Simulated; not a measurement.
One change: `C#COC=C` becomes `C=COC=O`.

PBE0-D4/def2-TZVP geometries, multiplicity 1. Each molecule was computed in one conformer, which needn't be the lowest.

| property | `C#COC=C` |
| --- | --- |
| LUMO energy (ωB97M-V/def2-TZVPP) / eV | 2.12 |
| LUMO energy (B3LYP/def2-TZVPP) / eV | -0.26 |
| HOMO–LUMO gap (B3LYP/def2-TZVPP) / eV | 6.60 |
| HOMO energy (B3LYP/def2-TZVPP) / eV | -6.87 |
| LUMO energy (PBE/def2-TZVPP) / eV | -1.03 |
| size of the dipole moment (PBE/def2-TZVPP) / D | 1.11 |

**Question.** Give the same properties after the change, and the shifts. (An estimate is asked.)

**Answer.** Computed: 
| property | `C=COC=O` | shift |
| --- | --- | --- |
| LUMO energy (ωB97M-V/def2-TZVPP) / eV | 1.56 | -0.56 |
| LUMO energy (B3LYP/def2-TZVPP) / eV | -0.97 | -0.71 |
| HOMO–LUMO gap (B3LYP/def2-TZVPP) / eV | 6.46 | -0.14 |
| HOMO energy (B3LYP/def2-TZVPP) / eV | -7.43 | -0.56 |
| LUMO energy (PBE/def2-TZVPP) / eV | -1.81 | -0.78 |
| size of the dipole moment (PBE/def2-TZVPP) / D | 1.67 | 0.56 |

With PBE0 the HOMO falls by 0.55 eV and the LUMO falls by 0.68 eV, so the gap narrows by about 0.13 eV. PBE moves the HOMO by -0.59 eV and ωB97M-V by -0.58 eV. Dipoles are sizes alone; their direction can turn.

B3LYP here is the variant with VWN-RPA as its local correlation; programs differ in this.

Positive LUMOs are unbound, so they and the gaps depend on the basis.

Wall times of runs on species here (9 atoms): PBE0-D4/def2-TZVPP single point (2 runs), 2.7 to 3 s each; B97M-V/def2-TZVPP single point, 11 s; wB97M-V/def2-TZVPP single point (2 runs), 11 to 12 s each; PBE0-D4/def2-TZVP relaxation (2 runs), 28 to 36 s each; PBE0-D4/def2-TZVP vibrational analysis, 2.3 min. They ran on 2 threads of Arm Neoverse V1 (where recorded). Some hosts were shared, so the times are rough. The program was a development build.
